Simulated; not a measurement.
Species: CHF$_{3}$, charge 0, singlet. CHF3 (fluoroform, SMILES FC(F)F).
B3LYP-D3(BJ)/def2-TZVP minimum from the program:
```xyz
5

C      0.0005     0.0013     0.3394
H      0.0023     0.0053     1.4297
F      0.0060     1.2554    -0.1331
F      1.0843    -0.6338    -0.1277
F     -1.0909    -0.6231    -0.1243
```
Charge 0, spin multiplicity 1.

Hartree-Fock and CCSD(T) correlation energies in hartree. Radicals and triplets start from unrestricted determinants; spin-orbit coupling is neglected. Correlated methods leave the cores frozen. No relativity.

| basis | X | E(HF) | E(corr, CCSD(T)) |
|---|---|---|---|
| cc-pVTZ | 3 | -336.90522 | -0.94668 |
| cc-pVQZ | 4 | -336.93258 | -1.02722 |
| cc-pV5Z | 5 | -336.94002 | withheld |

Q: Fit E(corr) = E∞ + A/X³ to X = 3 and 4, predict X = 5, and compare with the run.

A: A = (-0.94668 - (-1.02722))/(1/27 - 1/64) = 3.7614; E∞ = -1.02722 - A/64 = -1.08599; at X = 5, E∞ + A/125 = -1.05590. The run gave -1.05694, 1.04 mEh below the prediction. The same form on X = 4 and 5 gives E∞ = -1.08812, 2.13 mEh below the first estimate.
